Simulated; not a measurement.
Ideal-gas functions of Al2H4O, SMILES `[OH][AlH][AlH2]` at 400 K and 1 bar, from a frequency run at PBE0-D4/def2-TZVP.

Molar mass 73.99 g/mol, point group Cs (symmetry number 1), electronic degeneracy 1, moments of inertia 26.626, 177.387, 196.627 u Å². Harmonic wavenumbers (cm⁻¹, unscaled): 81, 120, 276, 343, 410, 489, 514, 579, 705, 778, 846, 1863, 1889, 1893, 3940.

Use S(trans) = R[1.5 ln M + 2.5 ln T − 1.1517]; rotational temperatures θ = 24.2544 K / I; S(rot) = R[ln(√π/σ · √(T³/θAθBθC)) + 1.5]; for each mode x = 1.438777 ν̃/T, S = R[x/(eˣ − 1) − ln(1 − e⁻ˣ)] and H = RT x/(eˣ − 1); 1 cm⁻¹ = 0.0119627 kJ/mol; R = 8.31446 J/(mol·K).

Question: By hand: the entropy, in J/(mol·K).

Answer: Translation 168.6. Rotation: θ = 0.9109, 0.1367, 0.1234 K, giving 109.3. Vibration, mode by mode: 18.60, 15.36, 8.71, 7.08, 5.80, 4.61, 4.30, 3.57, 2.50, 2.03, 1.67, 0.08, 0.07, 0.07, 0.00, in all 74.5. Electronic 0.0. Sum 352.4 J/(mol·K).

Question: By hand: H − E and G − E in kJ/mol, counted from the electronic energy.

Answer: Zero-point energy ½ × 14726 × 0.0119627 = 88.1; thermal vibration 15.9; translation, rotation and pV give 4 RT = 13.3. H − E = 117.3 kJ/mol, and G − E = 117.3 − 400 × 352.4/1000 = -23.7 kJ/mol.

Vibration gives 21 % of the entropy, 34.0 J/(mol·K) of it from the modes under 150 cm⁻¹: soft modes count most, and the harmonic formula is weakest for them. The sum counts one conformer and one mirror image; others add a mixing term.

Wall times of runs on this molecule (7 atoms): PBE0-D4/def2-TZVP relaxation, 21 s; PBE0-D4/def2-TZVP vibrational analysis, 55 s. They ran on 2 threads of Arm Neoverse V2. The hosts were shared with other jobs. The program was a development build.
